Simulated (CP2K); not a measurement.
# HBS (SMILES B=S): GFN1-xTB

Aim: the energy change on altering one bond length of HBS at GFN1-xTB, from 2 runs. 

Program for the calculation: CP2K 2026.2.

10 further runs of the same task are left out: 8 that didn't finish, 2 set aside as unsound or not needed.

**1. The molecule**

The species is HBS (3 atoms), meant as a singlet with charge 0. As SMILES, `B=S`. The shape is that of a PBE0-D4/def2-TZVP optimisation.

Bond lengths: B1–S2 1.598 Å, B1–H3 1.175 Å. Angles: S2–B1–H3 180.0°.

**2. A single-point energy at GFN1-xTB**

Input file qs.inp:

```
&GLOBAL
   PROJECT qs
   RUN_TYPE ENERGY
   PRINT_LEVEL MEDIUM
&END GLOBAL

&FORCE_EVAL
   METHOD Quickstep
   &DFT
      ! Quickstep
      &QS
         METHOD XTB
         EPS_DEFAULT 1.0E-10
         &XTB
            GFN_TYPE TBLITE
            &TBLITE
               METHOD GFN1
            &END TBLITE
            CHECK_ATOMIC_CHARGES F
         &END XTB
      &END QS
      ! isolated system
      &POISSON
         PERIODIC NONE
         POISSON_SOLVER ANALYTIC
      &END POISSON
      &SCF
         SCF_GUESS ATOMIC
         EPS_SCF 1.0E-06
         MAX_SCF 150
         ADDED_MOS 2
         &DIAGONALIZATION
            ALGORITHM STANDARD
         &END DIAGONALIZATION
         &MIXING
            METHOD DIRECT_P_MIXING
            ALPHA 0.4
         &END MIXING
      &END SCF
      &PRINT
         &MOMENTS
            PERIODIC F
            REFERENCE COM
            MAX_MOMENT 1
         &END MOMENTS
         &MO ON
            ENERGIES T
            OCCUPATION_NUMBERS T
            NDIGITS 6
            &EACH
               QS_SCF 0
            &END EACH
            ADD_LAST NUMERIC
         &END MO
         &HIRSHFELD OFF
         &END HIRSHFELD
      &END PRINT
   &END DFT
   &SUBSYS
      &CELL
         ABC 16.8 16.3 18.7
         PERIODIC NONE
      &END CELL
      &COORD
         B     -0.038660    -0.014560     0.134750
         S      0.399170     0.147640    -1.393290
         H     -0.360510    -0.133080     1.258530
      &END COORD
      &TOPOLOGY
         &CENTER_COORDINATES
         &END CENTER_COORDINATES
      &END TOPOLOGY
   &END SUBSYS
&END FORCE_EVAL
```

The run is started by

```
$ OMP_NUM_THREADS=1 cp2k.psmp qs.inp > qs.out
```

Standard output:

```text
CP2K| version string:                                       CP2K version 2026.2
[...]
 GLOBAL| Method name                                                        CP2K
[...]
 GLOBAL| Run type                                                         ENERGY
[...]
                             - Atoms:                                          3
[...]
                             - Spherical basis functions:                     15
[...]
 Number of electrons:                                                         10
[...]
  *** SCF run converged in    12 steps ***
[...]
  Fermi energy:                                                -0.26999308491266
[...]
 TB_DIPOLE| Moment [Debye]         -0.31201146      -0.11576105       1.08880550
 TB_DIPOLE| Derivative [a.u.]       0.00000000       0.00000000       0.00000000
[...]
 ENERGY| Total FORCE_EVAL ( QS ) energy [hartree]             -5.629083248674211
[...]
```

Wall time 0.24 s (1 thread of Arm Neoverse V1, shared host).

**3. The distorted shape**

Input file run.inp:

```
&FORCE_EVAL
  METHOD QS
  &DFT
    CHARGE 0
    MULTIPLICITY 1
    ! Quickstep
    &QS
      METHOD XTB
      EPS_DEFAULT 1.0E-10
      &XTB
        GFN_TYPE TBLITE
        &TBLITE
          METHOD GFN1
        &END TBLITE
        CHECK_ATOMIC_CHARGES F
      &END XTB
    &END QS
    ! no periodic images
    &POISSON
      PERIODIC NONE
      POISSON_SOLVER ANALYTIC
    &END POISSON
    ! SCF settings
    &SCF
      SCF_GUESS ATOMIC
      EPS_SCF 1.0E-06
      MAX_SCF 150
      ADDED_MOS 2
      &DIAGONALIZATION
        ALGORITHM STANDARD
      &END DIAGONALIZATION
      &MIXING
        METHOD DIRECT_P_MIXING
        ALPHA 0.4
      &END MIXING
    &END SCF
    &PRINT
      &MOMENTS
        PERIODIC F
        REFERENCE COM
        MAX_MOMENT 1
      &END MOMENTS
      &MO ON
        ENERGIES T
        OCCUPATION_NUMBERS T
        NDIGITS 6
        &EACH
          QS_SCF 0
        &END EACH
        ADD_LAST NUMERIC
      &END MO
      &HIRSHFELD OFF
      &END HIRSHFELD
    &END PRINT
  &END DFT
  &SUBSYS
    ! box in angstrom
    &CELL
      ABC [angstrom] 16.8 16.3 18.8
      PERIODIC NONE
    &END CELL
    &COORD
      B      0.009618     0.003218    -0.033820
      S      0.447448     0.165418    -1.561860
      H     -0.360510    -0.133080     1.258530
    &END COORD
    &TOPOLOGY
      &CENTER_COORDINATES
      &END CENTER_COORDINATES
    &END TOPOLOGY
  &END SUBSYS
&END FORCE_EVAL

&GLOBAL
  PROJECT run
  RUN_TYPE ENERGY
  PRINT_LEVEL MEDIUM
&END GLOBAL
```

The run is started by

```
$ OMP_NUM_THREADS=1 cp2k.psmp -i run.inp -o run.out
```

Standard output:

```text
CP2K| version string:                                       CP2K version 2026.2
[...]
 GLOBAL| Method name                                                        CP2K
[...]
 GLOBAL| Run type                                                         ENERGY
[...]
                             - Atoms:                                          3
[...]
                             - Spherical basis functions:                     15
[...]
 Number of electrons:                                                         10
[...]
  *** SCF run converged in    12 steps ***
[...]
  Fermi energy:                                                -0.27193210969483
[...]
 TB_DIPOLE| Moment [Debye]         -0.26327162      -0.09777429       0.91865158
 TB_DIPOLE| Derivative [a.u.]       0.00000000       0.00000000       0.00000000
[...]
 ENERGY| Total FORCE_EVAL ( QS ) energy [hartree]             -5.617744268202061
[...]
```

Wall time 0.26 s (1 thread of Arm Neoverse V1, shared host).

**4. Outcome**

At GFN1-xTB:

| quantity | value |
| --- | --- |
| first shape: total energy | -5.62908 Eh |
| first shape: dipole moment (from atomic charges alone) | 1.14 D |
| first shape: HOMO energy | -12.03 eV |
| first shape: LUMO energy | -6.42 eV |
| first shape: HOMO–LUMO gap | 5.62 eV |
| first shape: dispersion energy | -1.39 kJ/mol |
| distorted shape: total energy | -5.61774 Eh |
| distorted shape: dipole moment (from atomic charges alone) | 0.96 D |
| distorted shape: HOMO energy | -12.11 eV |
| distorted shape: LUMO energy | -6.47 eV |
| distorted shape: HOMO–LUMO gap | 5.64 eV |
| distorted shape: dispersion energy | -1.42 kJ/mol |
| energy change with the B1–H3 bond stretched from 1.175 to 1.351 Å | 0.309 eV |

What this shows: With the B1–H3 bond stretched from 1.175 to 1.351 Å the energy rises by 0.31 eV (29.8 kJ/mol). The first shape isn't relaxed at this level, so the change isn't measured from a minimum. The dipole (first shape) comes from point charges on the atoms alone, without atomic dipoles, so it is partial. The dipole (distorted shape) comes from point charges on the atoms alone, without atomic dipoles, so it is partial.
